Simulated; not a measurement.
# CH6Al (charge -1): ladder of basis sets, by script

How does the energy of CH6Al (charge -1) converge with the basis? A script is to give a ladder of basis sets; the system is CH6Al (charge -1). SMILES: [CH3][AlH3-].

All numbers are computed with an electronic-structure code, driven from Python. The levels of theory stand in the script.

**1. The structure**

Bond lengths: C1–Al2 1.991 Å, C1–H3 1.109 Å, C1–H4 1.109 Å, C1–H5 1.109 Å, Al2–H6 1.597 Å, Al2–H7 1.597 Å, Al2–H8 1.597 Å. Angles: C1–Al2–H6 109.4°, C1–Al2–H7 109.4°, C1–Al2–H8 109.4°, H6–Al2–H7 109.6°, H6–Al2–H8 109.6°, H7–Al2–H8 109.6°, Al2–C1–H3 109.4°, Al2–C1–H4 109.4°, Al2–C1–H5 109.4°, H3–C1–H4 109.5°, H3–C1–H5 109.5°, H4–C1–H5 109.5°.

No structure file is read: the coordinates are typed or built in the script.

**2. The code**

Contents of ch6al.py:

```python
# -*- coding: utf-8 -*-
"""Basis-set convergence for CH6Al(-)."""

import warnings

import dft as az
from ase import Atoms

SETTINGS = {
    "level": "mp2",
    "charge": -1,
}


def main():
    warnings.simplefilter("ignore", az.DeckWarning)

    atoms = Atoms(["C", "Al", "H", "H", "H", "H", "H", "H"], positions=[
        (-1.0485, -0.122, 0.019),
        (0.9288, 0.108, -0.0168),
        (-1.4897, 0.589, 0.7473),
        (-1.2939, -1.161, 0.3205),
        (-1.4618, 0.0781, -0.9909),
        (1.2805, 1.6039, -0.4511),
        (1.5625, -0.9161, -1.0654),
        (1.5222, -0.1801, 1.4374),
    ])
    mol = az.Crystal.molecule_from_ase(atoms)

    calculation = mol.calculation()
    calculation = calculation.correlation(SETTINGS["level"]).charge(SETTINGS["charge"])

    energies = {}
    for basis in ["cc-pVDZ", "cc-pVTZ"]:
        data = calculation.basis(gaussian=basis).run(threads=1).report
        size = data["n_frozen"] + data["n_occupied"][0] + data["n_virtual"][0]
        energies[basis] = (data["reference_energy_ev"] / 27.211386246, data["free_energy_ev"] / 27.211386246)
        print(f"{basis:14s} {size:4d} orbitals  reference {energies[basis][0]:14.6f} Ha  total {energies[basis][1]:14.6f} Ha")

    # two-point extrapolation: the basis-set error of the correlation energy falls as X^-3
    small, large = (energies[b][1] - energies[b][0] for b in ("cc-pVDZ", "cc-pVTZ"))
    limit = (3 ** 3 * large - 2 ** 3 * small) / (3 ** 3 - 2 ** 3)
    print(f"correlation energy: {small:.6f} and {large:.6f} Ha, extrapolated {limit:.6f} Ha")
    print(f"share caught by the larger set: {100 * large / limit:.1f} %")


if __name__ == "__main__":
    main()
```

**3. What the engine is handed**

The engine receives this input (first run):

```yaml
crystal:
  periodic: [false, false, false]
  atoms:
    - { symbol: C, position_ang: [-1.0485, -0.122, 0.019] }
    - { symbol: Al, position_ang: [0.9288, 0.108, -0.0168] }
    - { symbol: H, position_ang: [-1.4897, 0.589, 0.7473] }
    - { symbol: H, position_ang: [-1.2939, -1.161, 0.3205] }
    - { symbol: H, position_ang: [-1.4618, 0.0781, -0.9909] }
    - { symbol: H, position_ang: [1.2805, 1.6039, -0.4511] }
    - { symbol: H, position_ang: [1.5625, -0.9161, -1.0654] }
    - { symbol: H, position_ang: [1.5222, -0.1801, 1.4374] }
basis:
  gaussian:
    orbitals: cc-pVDZ
total_charge: -1.0
correlation:
  method: mp2
```

**4. Running it**

On the command line:

```sh
python ch6al.py
```

Log:

```text
cc-pVDZ          62 orbitals  reference    -283.268970 Ha  total    -283.518855 Ha
cc-pVTZ         148 orbitals  reference    -283.299933 Ha  total    -283.607028 Ha
correlation energy: -0.249885 and -0.307095 Ha, extrapolated -0.331184 Ha
share caught by the larger set: 92.7 %
```

It took 2.9 s on 1 thread of Arm Neoverse V1, shared host; peak memory 0.27 GiB.

**5. What changed from run to run**

The engine's inputs for the other runs:

Run 2, against run 1:

```diff
@@ -14 +14 @@
-    orbitals: cc-pVDZ
+    orbitals: cc-pVTZ
```

**6. What each run gave**

The 2 runs, in the order started:

```
run    basis  energy (eV)  iterations in all  CPU time (s)
  1  cc-pVDZ   -7714.9411                 11          0.41
  2  cc-pVTZ   -7717.3404                 10             2
```

Correlation energies (total less mean field):

```
  basis  correlation (eV)  share of the last  miss against the last (eV)  CPU time (s)
cc-pVDZ            -6.800             81.4 %                      +1.557          0.41
cc-pVTZ            -8.356            100.0 %                      +0.000             2
```

**7. Outcome**

| quantity | value |
| --- | --- |
| extrapolated correlation energy | -0.331184 Ha |
| runs compared | 2 |
| correlation energy, last run | -8.356 eV |

In words: Against cc-pVDZ: cc-pVTZ -88.2 mHa. The last step alone is -88.17 mHa. The drop along the ladder measures the basis error, and is no property of the molecule. The geometry is a force-field or estimated start, not a minimum of this method, and the last set is no limit. Much of the fall in a total is atomic energy, which cancels in bond and reaction energies. Inner cores stay frozen, so this is valence correlation. For Al to Cl the sets with a tight d function, cc-pV(X+d)Z, are usual. An extrapolation from small basis sets is rough. Anions want diffuse functions, which this basis lacks.
